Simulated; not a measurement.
Two isomers of C4H6O2: A = `O=CCC1CO1`, B = `CC(=O)CC=O`.

Gas-phase electronic energies from the program, PBE0-D4/def2-TZVP geometries. CBS: MP2 limit from def2 TZ/QZ plus the TZ coupled-cluster correction, frozen cores. Functionals use def2-TZVPP. Each species was taken in one conformer, which may not be the lowest.

A:

```xyz
12

O    -2.200    0.624    0.117
C    -1.282    1.057    0.757
C     0.163    0.782    0.469
C     0.388   -0.110   -0.712
C     0.585   -1.544   -0.559
O     1.682   -0.681   -0.817
H    -1.465    1.715    1.634
H     0.619    0.354    1.370
H     0.661    1.751    0.328
H    -0.026    0.245   -1.653
H     0.562   -1.981    0.437
H     0.314   -2.213   -1.371
```

B:

Z-matrix (Å, degrees):
```
C
C 1 1.499
H 1 1.094 2 109.7
H 1 1.088 2 110.4 3 -121.7
H 1 1.094 2 109.8 3 116.9
O 2 1.205 1 123.2 3 122.4
C 2 1.521 1 116.6 3 -55.8
C 7 1.510 2 109.4 1 114.8
H 7 1.089 2 113.6 1 -7.9
H 7 1.096 2 106.8 1 -129.5
O 8 1.198 7 123.8 2 -127.5
H 8 1.108 7 114.4 2 51.8
```

Which isomer does CCSD(T)/CBS put lower? Give the gap. (An estimate is asked.)

The calculation gave: B, by 27.7 kcal/mol.

Give E(B) − E(A) in kcal/mol with B2PLYP, CCSD(T)/def2-SVP, CCSD/def2-TZVPP, PBE-D4, ωB97M-V, LDA (SPW92), PBE0-D4. (An estimate is asked.)

The program gave: B2PLYP -29.3, CCSD(T)/def2-SVP -29.7, CCSD/def2-TZVPP -27.6, PBE-D4 -27.3, ωB97M-V -27.4, LDA (SPW92) -24.5, PBE0-D4 -26.1. None reverses the order clearly.

Does the order hold for the free energy at 298.15 K (harmonic terms from PBE0-D4)? (Best estimate.)

Computed: Yes: G(B) − G(A) = -29.7 kcal/mol, for one conformer each. Modes under 60 cm⁻¹, often nearly free rotors, make the harmonic entropy too high.

Largest T1 diagnostic: 0.015.

From BLYP to BHLYP (50 % exact exchange), in def2-TZVPP and without D4, E(B) − E(A) moves by +1.9 kcal/mol. In def2-TZVPP, CCSD(T) changes the Hartree–Fock value by +3.8 kcal/mol (the triples alone add −0.2 kcal/mol) and MP2 changes it by +4.7 kcal/mol.

Wall-clock times of runs on species here (12 atoms): PBE-D4/def2-TZVPP single point (2 runs), 1.7 to 1.8 s each; PBE0-D4/def2-TZVPP single point (2 runs), 1.9 to 2 s each; B97M-V/def2-TZVPP single point (2 runs), 4.2 to 4.9 s each; wB97M-V/def2-TZVPP single point (2 runs), 5.5 to 6.5 s each; CCSD(T)/def2-TZVPP single point (2 runs), 67 s to 2.2 min each; PBE0-D4/def2-TZVP vibrational analysis (2 runs), 1.9 to 2.1 min each. They ran on 4 threads of Intel Xeon 6975P-C or Intel Xeon Platinum 8488C. The hosts were shared, and the program was a development build.
